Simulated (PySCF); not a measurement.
Ligands exchanged one at a time, C F-H. Isolated molecules, 0 K electronic values unless said otherwise. Strings in code marks are SMILES.

The dipole moment from two functionals at the same geometries (B3LYP-D3(BJ)/def2-TZVP), both in PySCF: PBE-D3(BJ)/def2-TZVP and B3LYP-D3(BJ)/def2-TZVP. B3LYP has the VWN-RPA correlation part, as in Gaussian. 

```json
[
 {"species": "0 of 4 F replaced by H (`FC(F)(F)F`)", "PBE-D3(BJ)/def2-TZVP (D)": "0.00"},
 {"species": "1 of 4 F replaced by H (`FC(F)F`)", "PBE-D3(BJ)/def2-TZVP (D)": "1.47"},
 {"species": "2 of 4 F replaced by H (`FCF`)", "PBE-D3(BJ)/def2-TZVP (D)": "1.77"},
 {"species": "3 of 4 F replaced by H (`CF`)", "PBE-D3(BJ)/def2-TZVP (D)": "1.74"}
]
```

**Question.** What does B3LYP-D3(BJ)/def2-TZVP give for each?

**Answer.** 
- 0 of 4 F replaced by H (`FC(F)(F)F`): 0.00
- 1 of 4 F replaced by H (`FC(F)F`): 1.60
- 2 of 4 F replaced by H (`FCF`): 1.93
- 3 of 4 F replaced by H (`CF`): 1.87
Over these rows, drawn at random from the members with no instability flagged (it was tested for open shells, ions and some series alone), PBE minus B3LYP-D3(BJ): mean -0.10 D, from -0.16 D to 0.00 D.
